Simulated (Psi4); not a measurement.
**H3O+ (oxonium) at 4 levels**

Aim: a comparison of 4 runs (B3LYP/aug-cc-pVTZ, BLYP/aug-cc-pVTZ, PBE0/aug-cc-pVTZ, TPSS/aug-cc-pVTZ) of H3O+ (oxonium). 

The results are computed with Psi4 1.11.

## Step 1: The structure to begin with

H3O+ has 4 atoms, charge +1, and is taken as a singlet. SMILES: `[OH3+]`. One bond was lengthened or shortened from a relaxed shape.

Bond lengths: O1–H2 0.978 Å, O1–H3 1.125 Å, O1–H4 0.978 Å. Angles: H2–O1–H3 113.0°, H2–O1–H4 113.0°, H3–O1–H4 113.0°.

## Step 2: A single-point energy at B3LYP/aug-cc-pVTZ (run 1)

calc.inp reads:

```
memory 2200 MB

molecule system {
  1 1
  O
  H 1 0.978205
  H 1 1.1249 2 113.02582
  H 1 0.978188 2 113.01489 3 -129.94024
  symmetry c1
}

set globals {
  basis aug-cc-pVTZ
  puream true
  e_convergence 1e-09
  d_convergence 1e-08
  scf_type pk
  dft_radial_points 99
  dft_spherical_points 590
}

e, wfn = energy('b3lyp', return_wfn=True)
oeprop(wfn, 'MULLIKEN_CHARGES', 'WIBERG_LOWDIN_INDICES', 'DIPOLE')
```

The run is started by

```
psi4 -n 1 calc.inp calc.out
```

calc.out:

```text
[...]
  Running in c1 symmetry.
[...]
  Nuclear repulsion =   13.346049755232938
[...]
  Multiplicity = 1
[...]
  Nalpha       = 5
  Nbeta        = 5
[...]
    Number of basis functions: 115
[...]
   @RKS iter   1:   -76.63267310478106    1.24295e-01   4.72440e-03 ADIIS/DIIS
[...]
   @RKS iter   8:   -76.72564762392470   -3.16760e-11   9.42490e-09 DIIS
[...]
    Orbital Energies [Eh]
    ---------------------
    Doubly Occupied:
       1A    -19.562576     2A     -1.427067     3A     -0.930854
       4A     -0.898000     5A     -0.733294
[...]
  @RKS Final Energy:   -76.72564762392470
   => Energetics <=
    Nuclear Repulsion Energy =             13.3460497552329382
    One-Electron Energy =                -127.6014189003715984
    Two-Electron Energy =                  45.1055309357114709
    DFT Exchange-Correlation Energy =      -7.5758094144975328
    Empirical Dispersion Energy =           0.0000000000000000
    VV10 Nonlocal Energy =                  0.0000000000000000
    Total Energy =                        -76.7256476239247149
[...]
 Multipole Moments:
 ------------------------------------------------------------------------------------
     Multipole            Electronic (a.u.)      Nuclear  (a.u.)        Total (a.u.)
 ------------------------------------------------------------------------------------
 L = 1.  Multiply by 2.5417464519 to convert [e a0] to [Debye]
 Dipole X            :          0.0348301           -0.5440755           -0.5092454
 Dipole Y            :          0.0237736            0.3604171            0.3841908
 Dipole Z            :         -0.0277354            0.1227688            0.0950334
 Magnitude           :                                                    0.6449533
[...]
  Mulliken Charges: (a.u.)
   Center  Symbol    Alpha    Beta     Spin     Total
       1     O     3.98732  3.98732  0.00000  0.02537
       2     H     0.36071  0.36071  0.00000  0.27857
       3     H     0.29124  0.29124  0.00000  0.41751
       4     H     0.36073  0.36073  0.00000  0.27854
   Total alpha =  5.00000, Total beta =  5.00000, Total charge =  1.00000
  Wiberg Bond Indices using Orthogonal Lowdin Orbitals:
[...]
```

It took 13 s on 1 thread of Intel Xeon Platinum 8375C at 2.90GHz (Ice Lake), shared host; peak memory 0.77 GiB.

## Step 3: Energy and forces at BLYP/aug-cc-pVTZ (run 2)

input.json reads:

```json
{
  "schema_name": "qcschema_input",
  "schema_version": 1,
  "molecule": {
    "schema_name": "qcschema_molecule",
    "schema_version": 2,
    "symbols": ["O", "H", "H", "H"],
    "geometry": [0.51131643, -0.01884624, 0.10281433, 0.58140637, 1.82390129, 0.23112673, -0.77269012, -0.69596723, -1.45013803, 0.18229621, -0.84418412, 1.7237836],
    "molecular_charge": 1,
    "molecular_multiplicity": 1,
    "fix_symmetry": "c1",
    "fix_com": true,
    "fix_orientation": true
  },
  "driver": "gradient",
  "model": {
    "method": "blyp",
    "basis": "aug-cc-pVTZ"
  },
  "keywords": {
    "puream": true,
    "e_convergence": 1e-09,
    "d_convergence": 1e-08,
    "scf_type": "pk",
    "dft_radial_points": 99,
    "dft_spherical_points": 590,
    "scf_properties": ["LOWDIN_CHARGES", "MAYER_INDICES", "QUADRUPOLE"]
  }
}
```

The run is started by

```
psi4 --qcschema input.json -n 1 --memory 2200MB
```

stdout:

```text
[...]
  Running in c1 symmetry.
[...]
  Nuclear repulsion =   13.346052389774892
[...]
  Multiplicity = 1
[...]
  Nalpha       = 5
  Nbeta        = 5
[...]
    Number of basis functions: 115
[...]
   @RKS iter   1:   -76.57552867228611    1.89776e-01   5.67178e-03 DIIS/ADIIS
[...]
   @RKS iter   9:   -76.70771198301303   -4.05009e-12   4.30315e-09 DIIS
[...]
    Orbital Energies [Eh]
    ---------------------
    Doubly Occupied:
       1A    -19.205328     2A     -1.328682     3A     -0.868961
       4A     -0.839023     5A     -0.668745
[...]
  @RKS Final Energy:   -76.70771198301303
   => Energetics <=
    Nuclear Repulsion Energy =             13.3460523897748917
    One-Electron Energy =                -127.5720793939005375
    Two-Electron Energy =                  46.8648066617955408
    DFT Exchange-Correlation Energy =      -9.3464916406829239
    Empirical Dispersion Energy =           0.0000000000000000
    VV10 Nonlocal Energy =                  0.0000000000000000
    Total Energy =                        -76.7077119830130272
[...]
 Multipole Moments:
 ------------------------------------------------------------------------------------
     Multipole            Electronic (a.u.)      Nuclear  (a.u.)        Total (a.u.)
 ------------------------------------------------------------------------------------
 L = 1.  Multiply by 2.5417464519 to convert [e a0] to [Debye]
 Dipole X            :         -4.2715816            4.0815439           -0.1900377
 Dipole Y            :         -0.0175793            0.1329800            0.1154007
 Dipole Z            :         -1.1718088            1.3272869            0.1554781
 Magnitude           :                                                    0.2713026
 L = 2.  Multiply by 1.3450342976 to convert [e a0^2] to [Debye ang]
 Quadrupole XX       :         -7.4925275            3.0598712           -4.4326563
 Quadrupole XY       :         -0.4779243            1.3672121            0.8892878
[...]
  -Total Gradient:
     Atom            X                  Y                   Z
    ------   -----------------  -----------------  -----------------
       1        0.035863039548     0.028751200685     0.060943022222
       2        0.002061682843    -0.008725408482     0.000108151404
       3       -0.041874438223    -0.023995469468    -0.054034555648
       4        0.003950422768     0.003969413046    -0.007016907458
[...]
```

The result, in JSON:

```text
{
 "driver": "gradient",
 "model": {
  "method": "blyp",
  "basis": "aug-cc-pVTZ"
 },
 "success": true,
 "return_result": [0.035863039547938076, 0.028751200685197882, 0.06094302222212046, 0.0020616828426089917, -0.00872540848186254, 0.00010815140443459076, -0.041874438223187566, -0.023995469467839092, -0.054034555648134086, 0.003950422768383825, 0.003969413045592368, -0.007016907457728261],
 "properties": {
  "calcinfo_nbasis": 115,
  "calcinfo_nmo": 115,
  "calcinfo_nalpha": 5,
  "calcinfo_nbeta": 5,
  "calcinfo_natom": 4,
  "nuclear_repulsion_energy": 13.346052389774892,
  "return_energy": -76.70771198301303,
  "return_gradient": [0.035863039547938076, 0.028751200685197882, 0.06094302222212046, 0.0020616828426089917, -0.00872540848186254, 0.00010815140443459076, -0.041874438223187566, -0.023995469467839092, -0.054034555648134086, 0.003950422768383825, 0.003969413045592368, -0.007016907457728261],
  "scf_one_electron_energy": -127.57207939390054,
  "scf_two_electron_energy": 46.86480666179554,
  "scf_xc_energy": -9.346491640682924,
  "scf_dipole_moment": [-0.19003768447142821, 0.11540073771175084, 0.15547812585960297],
  "scf_total_energy": -76.70771198301303,
  "scf_total_gradient": [0.035863039547938076, 0.028751200685197882, 0.06094302222212046, 0.0020616828426089917, -0.00872540848186254, 0.00010815140443459076, -0.041874438223187566, -0.023995469467839092, -0.054034555648134086, 0.003950422768383825, 0.003969413045592368, -0.007016907457728261],
  "scf_iterations": 9
 }
}
```

It took 20 s on 1 thread of Intel Xeon Platinum 8375C at 2.90GHz (Ice Lake), shared host; peak memory 0.77 GiB.

## Step 4: A single-point energy at PBE0/aug-cc-pVTZ (run 3)

input.inp reads:

```
memory 2200 MB

molecule molecule1 {
  1 1
  O      0.270577    -0.009973     0.054407
  H      0.307667     0.965167     0.122307
  H     -0.408890    -0.368290    -0.767380
  H      0.096467    -0.446723     0.912187
  symmetry c1
  no_reorient
  no_com
}

set {
  basis aug-cc-pVTZ
  puream true
  e_convergence 1e-09
  d_convergence 1e-08
  scf_type pk
  dft_radial_points 99
  dft_spherical_points 590
}

energy_value, wavefunction = energy('pbe0', return_wfn=True)
oeprop(wavefunction, 'DIPOLE', 'MAYER_INDICES', 'QUADRUPOLE', title='PBE0')
```

The run is started by

```
psi4 -n 1 input.inp input.out
```

input.out:

```text
[...]
  Running in c1 symmetry.
[...]
  Nuclear repulsion =   13.346052362838488
[...]
  Multiplicity = 1
[...]
  Nalpha       = 5
  Nbeta        = 5
[...]
    Number of basis functions: 115
[...]
   @RKS iter   1:   -76.56605397898414    9.11997e-02   4.23191e-03 ADIIS/DIIS
[...]
   @RKS iter   8:   -76.64154198252547   -3.51861e-11   7.00751e-09 DIIS
[...]
    Orbital Energies [Eh]
    ---------------------
    Doubly Occupied:
       1A    -19.638355     2A     -1.451381     3A     -0.942340
       4A     -0.909033     5A     -0.744554
[...]
  @RKS Final Energy:   -76.64154198252547
   => Energetics <=
    Nuclear Repulsion Energy =             13.3460523628384884
    One-Electron Energy =                -127.5836591080624203
    Two-Electron Energy =                  44.6390003717273203
    DFT Exchange-Correlation Energy =      -7.0429356090288637
    Empirical Dispersion Energy =           0.0000000000000000
    VV10 Nonlocal Energy =                  0.0000000000000000
    Total Energy =                        -76.6415419825254673
[...]
 Multipole Moments:
 ------------------------------------------------------------------------------------
     Multipole            Electronic (a.u.)      Nuclear  (a.u.)        Total (a.u.)
 ------------------------------------------------------------------------------------
 L = 1.  Multiply by 2.5417464519 to convert [e a0] to [Debye]
 Dipole X            :         -4.2858438            4.0815439           -0.2043000
 Dipole Y            :         -0.0179243            0.1329800            0.1150557
 Dipole Z            :         -1.1762326            1.3272869            0.1510543
 Magnitude           :                                                    0.2789152
 L = 2.  Multiply by 1.3450342976 to convert [e a0^2] to [Debye ang]
 Quadrupole XX       :         -7.4339297            3.0598712           -4.3740585
 Quadrupole XY       :         -0.4648312            1.3672121            0.9023809
[...]
```

Wall time 14 s (1 thread of Intel Xeon Platinum 8375C at 2.90GHz (Ice Lake), shared host); peak memory 0.76 GiB.

## Step 5: Energy and forces at TPSS/aug-cc-pVTZ (run 4)

Changes to input.json since step 3:

```diff
@@ -16,3 +16,3 @@
   "model": {
-    "method": "blyp",
+    "method": "tpss",
     "basis": "aug-cc-pVTZ"
@@ -26,3 +26,3 @@
     "dft_spherical_points": 590,
-    "scf_properties": ["LOWDIN_CHARGES", "MAYER_INDICES", "QUADRUPOLE"]
+    "scf_properties": ["LOWDIN_CHARGES", "WIBERG_LOWDIN_INDICES", "MAYER_INDICES"]
   }
```

The run is started by

```
psi4 --qcschema input.json -n 1 --memory 2200MB
```

stdout:

```text
[...]
  Running in c1 symmetry.
[...]
  Nuclear repulsion =   13.346052389774892
[...]
  Multiplicity = 1
[...]
  Nalpha       = 5
  Nbeta        = 5
[...]
    Number of basis functions: 115
[...]
   @RKS iter   1:   -76.61943529033866    1.52630e-01   5.21943e-03 ADIIS/DIIS
[...]
   @RKS iter   8:   -76.72999192486994   -4.65405e-11   9.98121e-09 DIIS
[...]
    Orbital Energies [Eh]
    ---------------------
    Doubly Occupied:
       1A    -19.313802     2A     -1.357384     3A     -0.877597
       4A     -0.847295     5A     -0.675114
[...]
  @RKS Final Energy:   -76.72999192486994
   => Energetics <=
    Nuclear Repulsion Energy =             13.3460523897748917
    One-Electron Energy =                -127.5908443254297708
    Two-Electron Energy =                  46.8912175957495307
    DFT Exchange-Correlation Energy =      -9.3764175849645870
    Empirical Dispersion Energy =           0.0000000000000000
    VV10 Nonlocal Energy =                  0.0000000000000000
    Total Energy =                        -76.7299919248699354
[...]
 Multipole Moments:
 ------------------------------------------------------------------------------------
     Multipole            Electronic (a.u.)      Nuclear  (a.u.)        Total (a.u.)
 ------------------------------------------------------------------------------------
 L = 1.  Multiply by 2.5417464519 to convert [e a0] to [Debye]
 Dipole X            :         -4.2733374            4.0815439           -0.1917935
 Dipole Y            :         -0.0169999            0.1329800            0.1159802
 Dipole Z            :         -1.1712422            1.3272869            0.1560448
 Magnitude           :                                                    0.2731046
[...]
  -Total Gradient:
     Atom            X                  Y                   Z
    ------   -----------------  -----------------  -----------------
       1        0.037328913859     0.028552487509     0.060977385038
       2        0.002759758904    -0.005214516061     0.000217869526
       3       -0.043941569878    -0.025494964771    -0.057265259053
       4        0.003851794847     0.002157322880    -0.003929690072
[...]
```

The result, in JSON:

```text
{
 "driver": "gradient",
 "model": {
  "method": "tpss",
  "basis": "aug-cc-pVTZ"
 },
 "success": true,
 "return_result": [0.0373289138588382, 0.02855248750871455, 0.06097738503773434, 0.002759758904187379, -0.005214516060834784, 0.00021786952645901038, -0.04394156987785322, -0.02549496477085432, -0.05726525905321289, 0.0038517948474025097, 0.0021573228802694855, -0.003929690072199787],
 "properties": {
  "calcinfo_nbasis": 115,
  "calcinfo_nmo": 115,
  "calcinfo_nalpha": 5,
  "calcinfo_nbeta": 5,
  "calcinfo_natom": 4,
  "nuclear_repulsion_energy": 13.346052389774892,
  "return_energy": -76.72999192486994,
  "return_gradient": [0.0373289138588382, 0.02855248750871455, 0.06097738503773434, 0.002759758904187379, -0.005214516060834784, 0.00021786952645901038, -0.04394156987785322, -0.02549496477085432, -0.05726525905321289, 0.0038517948474025097, 0.0021573228802694855, -0.003929690072199787],
  "scf_one_electron_energy": -127.59084432542977,
  "scf_two_electron_energy": 46.89121759574953,
  "scf_xc_energy": -9.376417584964587,
  "scf_dipole_moment": [-0.19179345641051526, 0.11598016116185016, 0.15604476377315968],
  "scf_total_energy": -76.72999192486994,
  "scf_total_gradient": [0.0373289138588382, 0.02855248750871455, 0.06097738503773434, 0.002759758904187379, -0.005214516060834784, 0.00021786952645901038, -0.04394156987785322, -0.02549496477085432, -0.05726525905321289, 0.0038517948474025097, 0.0021573228802694855, -0.003929690072199787],
  "scf_iterations": 8
 }
}
```

Wall time 41 s (1 thread of Intel Xeon Platinum 8375C at 2.90GHz (Ice Lake), shared host); peak memory 0.81 GiB.

## Step 6: All runs side by side

```
run              level      task  energy (Eh)  HOMO energy (eV)  LUMO energy (eV)  HOMO–LUMO gap (eV)  wall time
  1  B3LYP/aug-cc-pVTZ    energy   -76.725648            -19.95             -8.31               11.64       13 s
  2   BLYP/aug-cc-pVTZ  gradient   -76.707712            -18.20             -9.06                9.14       20 s
  3   PBE0/aug-cc-pVTZ    energy   -76.641542            -20.26             -7.82               12.44       14 s
  4   TPSS/aug-cc-pVTZ  gradient   -76.729992            -18.37             -8.64                9.73       41 s
```

## Step 7: Results

| quantity | value |
| --- | --- |
| run 4: total energy | -76.72999 Eh |
| run 4: HOMO energy | -18.37 eV |
| run 4: LUMO energy | -8.64 eV |
| run 4: HOMO–LUMO gap | 9.73 eV |
| run 4: largest force on an atom | 3.959 eV/Å |

In words: The HOMO–LUMO gap runs from 9.14 eV (BLYP/aug-cc-pVTZ) to 12.44 eV (PBE0/aug-cc-pVTZ). Totals of different functionals can't be ranked against each other. All runs together took 88 s, the longest 41 s.
